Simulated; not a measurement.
The input, for the program:

```yaml
crystal:
  periodic: [false, false, false]
  atoms:
    - {symbol: Al, position_ang: [0.000000, 0.031907, 1.301130]}
    - {symbol: P, position_ang: [0.000000, -0.076580, -1.088089]}
    - {symbol: H, position_ang: [0.000000, 1.499146, -1.393233]}
basis:
  gaussian: {orbitals: "6-31++G**"}
magnetization: {spin_polarized: false, initial_magnetization: 3}
hamiltonian: {xc: hf}
output: {orbitals: {seedname: orbitals}}
```

```sh
$ dft run in.yaml --threads 1 --pin off --events-out ev --progress --plain --max-ram 2393MiB
```

Output:

```
434 factors; integrals over basis functions are off by at most 1.3e-3 eV
mean field evaluation 1: about -15866.1064 eV, gradient 6.1e0 eV
mean field evaluation 2: about -15866.1297 eV, gradient 6.2e0 eV
mean field evaluation 4: about -15867.0726 eV, gradient 1.6e0 eV
mean field evaluation 8: about -15867.2192 eV, gradient 8.2e-1 eV
mean field evaluation 16: about -15867.2693 eV, gradient 8.7e-6 eV
mean field evaluation 32: about -15867.2600 eV, gradient 2.5e-1 eV
mean field evaluation 64: about -15867.0156 eV, gradient 6.6e-1 eV
mean field -15867.26926261 eV, -583.1113901795 hartree, gradient 8.7e-6 eV, S^2 3.750000; 3 other end points of the search recorded, 0 dependent functions left out
reference -15867.26926261 eV, -583.1113901795 hartree; 16, 13 occupied and 36, 39 virtual orbitals, 434 factors
Total energy: -15867.26926261 eV, -583.1113901795 hartree
```

Ran on 1 thread of Arm Neoverse V2, shared host: 0.72 s wall, 0.16 GiB peak host memory.
